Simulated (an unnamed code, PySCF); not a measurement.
Process, species as SMILES: CSC -> [CH3] (CH3) + C[S] (the C-S bond at the site shown breaks; other sites are not compared here)
Geometries: B3LYP-D3(BJ)/def2-TZVP minima from the unnamed code.
Geometry of the first species:
```xyz
9

C      0.0016     1.3789    -0.5167
S      0.0002     0.0021     0.6601
C     -0.0019    -1.3822    -0.5079
H      0.0029     2.2993     0.0655
H      0.8930     1.3571    -1.1446
H     -0.8903     1.3593    -1.1440
H     -0.0029    -2.2988     0.0802
H     -0.8938    -1.3644    -1.1353
H      0.8895    -1.3666    -1.1359
```

Wanted: bond dissociation energy (enthalpy at 298 K, with B3LYP-D3(BJ) rigid-rotor harmonic-oscillator terms from PySCF), in kcal/mol. Cores are frozen in the correlated levels unless marked. Open shells are spin-unrestricted. No spin-orbit coupling. Non-relativistic. CBS(X,Y): correlation extrapolated as X^-3; Hartree-Fock from the larger set. The bracket is a focal-point correction in the basis named.

From measured enthalpies of formation at 298 K: 73.7 kcal/mol (CSC -8.9, G2/97 table; [CH3] (CH3) 35.0, ATcT 1.112; C[S] 29.8, G2/97 table). It holds spin-orbit effects, which the calculations lack, and core correlation, which the frozen-core levels lack. This is an older compilation, not checked against later work.

```tsv
level	program	bond dissociation energy (kcal/mol)	error against measurement
HF/def2-TZVPD	PySCF	40.8	-32.9
PBE0/def2-TZVP	unnamed code	70.8	-2.9
RPA@PBE/cc-pV(T+d)Z	unnamed code	67.5	-6.2
MP2/cc-pwCVTZ	unnamed code	75.7	2.0
SCS-MP2/cc-pV(T+d)Z	unnamed code	73.4	-0.3
CCSD/aug-cc-pV(T+d)Z	unnamed code	68.5	-5.2
RI-MP2/CBS(aug-cc-pV(T+d)Z,aug-cc-pV(Q+d)Z)+[CCSD(T)-MP2]/aug-cc-pV(T+d)Z	unnamed code	73.8	0.1
```
